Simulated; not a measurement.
## How the smallest direct gap on the k points sampled of chalcopyrite AgInS2 moves with the method

No measured value is used here.

```tsv
level (code)	value (eV)	cell (Å³/atom)
LDA	0.15	23.78
PBEsol	0.25	23.78
r²SCAN+rVV10	[?]	24.24
B3LYP (VWN-RPA form)	1.63	23.78
r²SCANh	1.34	23.78
```

### Question
Complete the blanks.

### Answer

- r²SCAN+rVV10, value (eV): 0.78

Computed values are for a static lattice. Levels without +SOC have no spin–orbit coupling; where heavier elements are present it shifts gaps, mostly down, and can invert bands.  Values are at a fixed cell, not relaxed at this level and not confirmed as the measured one; r²SCAN+rVV10 at the level's own relaxed cell. Cutoffs and k meshes differ between the levels. The program's density-functional and Hartree–Fock values are scalar-relativistic unless marked +SOC, with PAW data made under PBE.
